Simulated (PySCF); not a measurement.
Isomers of C5H10S, one GFN2-xTB conformer each. Single-point energies are computed at PBE0/pcSseg-1 (PySCF, gas phase, no added dispersion term), electronic only.

Problem. Rank them by PBE0/pcSseg-1 energy, lowest first (kcal/mol).
A. `CC(C)(C)C=S`
B. `[CH3:1][C@@H:2]1[CH2:3][CH2:4][C@H:5]1[SH:6]` with C4–C5–S6–H -73°, C1–C2–C3–C4 -133°, C2–C3–C4–C5 13°, C3–C4–C5–S6 -131°, C1–C2–C5–C4 134°
C. `[CH3:1][S:2][CH:3]1[CH2:4][CH2:5][CH2:6]1` with C1–S2–C3–C4 177°, S2–C3–C4–C5 -131°, C3–C4–C5–C6 12°, C4–C5–C6–C3 -12°, S2–C3–C6–C5 130°
D. `[SH:1][CH:2]1[CH2:3][CH2:4][CH2:5][CH2:6]1` with H–S1–C2–C3 -58°, S1–C2–C3–C4 85°, C2–C3–C4–C5 23°, C3–C4–C5–C6 0°, C4–C5–C6–C2 -22°
E. `[CH3:1][CH:2]([CH3:3])[C@H:4]1[CH2:5][S:6]1` with C1–C2–C4–C5 83°
F. `[CH2:1]1[CH2:2][CH2:3][S:4][CH2:5][CH2:6]1` with C6–C1–C2–C3 -62°, C1–C2–C3–S4 64°, C2–C3–S4–C5 -58°, C3–S4–C5–C6 58° (thiane)
G. `[CH3:1][C@@H:2]1[CH2:3][CH2:4][CH2:5][S:6]1` with C1–C2–C3–C4 -156°, C2–C3–C4–C5 50°, C3–C4–C5–S6 -42°, C4–C5–S6–C2 19°
H. `[CH3:1][S:2][CH2:3][CH:4]1[CH2:5][CH2:6]1` with C1–S2–C3–C4 -67°, S2–C3–C4–C5 168°
I. `[CH3:1][CH2:2][CH2:3][C@@H:4]1[CH2:5][S:6]1` with C1–C2–C3–C4 -179°, C2–C3–C4–C5 154°

Solution. F (0.0), G (0.5), D (5.0), E (13.9), I (14.9), A (17.9), B (20.5), C (24.8), H (26.8).

As drawn, the highest has a three-membered ring, which the lowest lacks. Neighbours under 2.5 kcal/mol apart (C1CCSCC1 and C[C@@H]1CCCS1; CC(C)[C@H]1CS1 and CCC[C@@H]1CS1; CSC1CCC1 and CSCC1CC1) can change places with a better method, another conformer or zero-point energy. GFN2-xTB itself gives, in the same order: 0.1, 0.1, 0.0, 14.1, 15.9, 21.0, 14.2, 20.1, 26.6. GFN2-xTB puts SC1CCCC1 lowest instead; measured from each level's own lowest isomer, the values differ by up to 6.3 kcal/mol (C[C@@H]1CC[C@H]1S: 14.2 against 20.5).

Problem. Which frontier levels, dipoles and rotational constants go with these structures?

Solution. 
| SMILES | HOMO (eV, PBE0/pcSseg-1) | LUMO (eV) | dipole (D) | A, B, C (MHz) |
| --- | --- | --- | --- | --- |
| C1CCSCC1 | -6.21 | 1.25 | 1.89 | 4034, 3036, 1946 |
| C[C@@H]1CCCS1 | -6.13 | 1.02 | 2.10 | 4187, 2837, 1876 |
| SC1CCCC1 | -6.67 | 0.66 | 1.97 | 4639, 2231, 2010 |
| CC(C)[C@H]1CS1 | -6.45 | 0.44 | 2.10 | 5107, 1964, 1531 |
| CCC[C@@H]1CS1 | -6.46 | 0.44 | 2.04 | 7141, 1393, 1261 |
| CC(C)(C)C=S | -6.37 | -2.03 | 2.58 | 4498, 1817, 1802 |
| C[C@@H]1CC[C@H]1S | -6.63 | 0.66 | 1.70 | 4318, 2125, 1575 |
| CSC1CCC1 | -6.17 | 0.90 | 1.72 | 6513, 1796, 1548 |
| CSCC1CC1 | -6.23 | 1.15 | 1.76 | 5982, 1681, 1422 |

Timing: 9 timed runs behind this (PBE0/pcSseg-1 NMR shielding; inputs of 16 atoms) needed 14 to 70 s of wall time each (median 25 s), on one thread of various Arm Neoverse and Intel Xeon processors (where recorded). Some hosts were shared with other jobs.
